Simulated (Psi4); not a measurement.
**CHNS (SMILES N=C=S) at BLYP/def2-TZVP**

Aim: the vertical ionisation energy of CHNS at BLYP/def2-TZVP, from 2 runs. 

The results are computed with Psi4 1.11.

## (1) The system as given

CHNS has 4 atoms, charge 0, and is taken as a singlet. SMILES: `N=C=S`. The coordinates come from a PBE0-D4/def2-TZVP relaxation.

Bond lengths: N1–C2 1.197 Å, C2–S3 1.563 Å, N1–H4 1.004 Å. Angles: N1–C2–S3 174.4°, C2–N1–H4 132.5°.

## (2) The energy at BLYP/def2-TZVP

File input.json:

```json
{
 "schema_name": "qcschema_input",
 "schema_version": 1,
 "molecule": {
  "schema_name": "qcschema_molecule",
  "schema_version": 2,
  "symbols": ["N", "C", "S", "H"],
  "geometry": [-0.47256381, 1.19931468, -0.89813014, 0.57872863, -0.38964263, 0.32253845, 2.19752472, -2.33795026, 1.84310658, -2.30370843, 1.52825931, -1.2675149],
  "molecular_charge": 0,
  "molecular_multiplicity": 1,
  "fix_symmetry": "c1"
 },
 "driver": "energy",
 "model": {
  "method": "blyp",
  "basis": "def2-TZVP"
 },
 "keywords": {
  "reference": "rks",
  "puream": true,
  "e_convergence": 1e-09,
  "d_convergence": 1e-08,
  "scf_type": "pk",
  "dft_radial_points": 99,
  "dft_spherical_points": 590
 }
}
```

The run is started by

```
$ psi4 --qcschema input.json -n 1 --memory 2200MB
```

stdout, shortened:

```text
[...]
  Running in c1 symmetry.
[...]
  Nuclear repulsion =   80.201261349924096
[...]
  Multiplicity = 1
[...]
  Nalpha       = 15
  Nbeta        = 15
[...]
    Number of basis functions: 105
[...]
   @RKS iter   1:  -491.10105313833191    2.77404e-01   1.09269e-02 DIIS/ADIIS
[...]
   @RKS iter  13:  -491.67424825740574   -3.01270e-12   3.03588e-09 DIIS
[...]
    Orbital Energies [Eh]
    ---------------------
    Doubly Occupied:
       1A    -88.112267     2A    -14.036383     3A    -10.009536
       4A     -7.675699     5A     -5.704483     6A     -5.699424
       7A     -5.697671     8A     -0.869937     9A     -0.714443
      10A     -0.556674    11A     -0.403887    12A     -0.361872
      13A     -0.361305    14A     -0.243146    15A     -0.229092
[...]
  @RKS Final Energy:  -491.67424825740574
   => Energetics <=
    Nuclear Repulsion Energy =             80.2012613499240956
    One-Electron Energy =                -834.9917581346079487
    Two-Electron Energy =                 301.4732927203350528
    DFT Exchange-Correlation Energy =     -38.3570441930568862
    Empirical Dispersion Energy =           0.0000000000000000
    VV10 Nonlocal Energy =                  0.0000000000000000
    Total Energy =                       -491.6742482574057362
[...]
 Multipole Moments:
 ------------------------------------------------------------------------------------
     Multipole            Electronic (a.u.)      Nuclear  (a.u.)        Total (a.u.)
 ------------------------------------------------------------------------------------
 L = 1.  Multiply by 2.5417464519 to convert [e a0] to [Debye]
 Dipole X            :          0.9978204           -1.6999670           -0.7021466
 Dipole Y            :         -1.0703606            1.2503437            0.1799831
 Dipole Z            :          0.8432167           -1.0236483           -0.1804316
 Magnitude           :                                                    0.7469667
[...]
```

The result, in JSON:

```text
{
 "driver": "energy",
 "model": {
  "method": "blyp",
  "basis": "def2-TZVP"
 },
 "success": true,
 "return_result": -491.67424825740574,
 "properties": {
  "calcinfo_nbasis": 105,
  "calcinfo_nmo": 105,
  "calcinfo_nalpha": 15,
  "calcinfo_nbeta": 15,
  "calcinfo_natom": 4,
  "nuclear_repulsion_energy": 80.2012613499241,
  "return_energy": -491.67424825740574,
  "scf_one_electron_energy": -834.991758134608,
  "scf_two_electron_energy": 301.47329272033505,
  "scf_xc_energy": -38.357044193056886,
  "scf_dipole_moment": [-0.7021465541217156, 0.17998310855944188, -0.1804315685486424],
  "scf_total_energy": -491.67424825740574,
  "scf_iterations": 13
 }
}
```

Wall time 14 s (1 thread of INTEL XEON PLATINUM 8581C at 2.10GHz (Emerald Rapids), shared host); peak memory 1 GiB.

## (3) The doublet cation: energy and forces at UBLYP/def2-TZVP

File chns.in:

```
memory 2200 MB

molecule {
  1 2
  N     -0.250070     0.634650    -0.475270
  C      0.306250    -0.206190     0.170680
  S      1.162880    -1.237190     0.975330
  H     -1.219070     0.808720    -0.670740
  symmetry c1
  no_reorient
  no_com
}

set {
  basis def2-TZVP
  reference uks
  puream true
  e_convergence 1e-09
  d_convergence 1e-08
  scf_type pk
  dft_radial_points 99
  dft_spherical_points 590
  maxiter 100
}

result, w = gradient("blyp", return_wfn=True)
oeprop(w, "MULLIKEN_CHARGES", "MAYER_INDICES", "DIPOLE", title="BLYP")
```

The run is started by

```
$ psi4 -i chns.in -o chns.out -n 1
```

chns.out, shortened:

```text
[...]
  Running in c1 symmetry.
[...]
  Nuclear repulsion =   80.201261281549932
[...]
  Multiplicity = 2
[...]
  Nalpha       = 15
  Nbeta        = 14
[...]
    Number of basis functions: 105
[...]
   @UKS iter   1:  -490.85639390654615    5.22064e-01   9.51872e-03 ADIIS/DIIS
[...]
   @UKS iter  15:  -491.31412970189359   -3.97904e-13   7.30104e-09 DIIS
[...]
   @S^2 Observed:                7.590534066E-01
[...]
  @UKS Final Energy:  -491.31412970189359
   => Energetics <=
    Nuclear Repulsion Energy =             80.2012612815499324
    One-Electron Energy =                -826.0541344779711608
    Two-Electron Energy =                 292.5862095480731000
    DFT Exchange-Correlation Energy =     -38.0474660535454845
    Empirical Dispersion Energy =           0.0000000000000000
    VV10 Nonlocal Energy =                  0.0000000000000000
    Total Energy =                       -491.3141297018935916
[...]
  -Total Gradient:
     Atom            X                  Y                   Z
    ------   -----------------  -----------------  -----------------
       1       -0.011014601902     0.000190039955    -0.000933493863
       2        0.007332332938    -0.009053507779     0.007052244018
       3       -0.015300531137     0.016542917907    -0.013023570408
       4        0.018982373727    -0.007679320987     0.006904696412
[...]
 Multipole Moments:
 ------------------------------------------------------------------------------------
     Multipole            Electronic (a.u.)      Nuclear  (a.u.)        Total (a.u.)
 ------------------------------------------------------------------------------------
 L = 1.  Multiply by 2.5417464519 to convert [e a0] to [Debye]
 Dipole X            :        -32.6052469           33.0211121            0.4158652
 Dipole Y            :         28.9818833          -29.8215979           -0.8397146
 Dipole Z            :        -23.2355327           23.8705102            0.6349775
 Magnitude           :                                                    1.1319279
[...]
```

Wall time 25 s (1 thread of INTEL XEON PLATINUM 8581C at 2.10GHz (Emerald Rapids), shared host); peak memory 1 GiB.

## (4) Summary of results

At BLYP/def2-TZVP:

| quantity | value |
| --- | --- |
| singlet CHNS: total energy | -491.67425 Eh |
| singlet CHNS: dipole moment | 1.90 D |
| singlet CHNS: HOMO energy | -6.23 eV |
| singlet CHNS: LUMO energy | -1.87 eV |
| singlet CHNS: HOMO–LUMO gap | 4.36 eV |
| doublet cation: total energy | -491.31413 Eh |
| doublet cation: HOMO energy (highest over α and β) | -13.98 eV |
| doublet cation: LUMO energy (lowest over α and β) | -13.37 eV |
| doublet cation: ⟨S²⟩ | 0.759 |
| doublet cation: largest force on an atom | 1.338 eV/Å |
| vertical ionisation energy (to the doublet cation) | 9.799 eV |

The vertical ionisation energy comes to 9.80 eV (945 kJ/mol). The negative HOMO energy of the first species, 6.23 eV, lies 3.57 eV below that difference.
